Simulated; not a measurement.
Species: fluoroethane, C$_{2}$H$_{5}$F, net charge 0, singlet state. 
Geometry from a B3LYP-D3(BJ)/def2-TZVP optimisation:
```xyz
8

C     -1.1844     0.1694     0.1999
C      0.3080     0.1938     0.4228
F      0.9625    -0.3908    -0.6677
H     -1.5420    -0.8555     0.0936
H     -1.6940     0.6258     1.0516
H     -1.4495     0.7268    -0.6992
H      0.5945    -0.3737     1.3112
H      0.6872     1.2141     0.5156
```
Charge 0, spin multiplicity 1.

Basis-set convergence of Hartree-Fock and CCSD correlation energies (hartree) with the program. Valence correlation only, unless marked. Spin-orbit coupling is left out. Non-relativistic.

| basis | functions | E(HF) | E(corr, CCSD) |
|---|---|---|---|
| cc-pVDZ | 67 | -178.08960 | -0.51054 |
| cc-pVTZ | 160 | -178.14915 | -0.63389 |
| cc-pVQZ | 315 | -178.16297 | -0.67422 |
| cc-pV5Z | 548 | -178.16668 | -0.68809 |

Extrapolating the two largest sets (X = 4 and 5) as X^-3: E(corr) = (125·(-0.68809) - 64·(-0.67422))/61 = -0.7026 Eh, an estimate of the basis-set limit. The largest set recovers 97.9 % of it, the smallest 72.7 %.
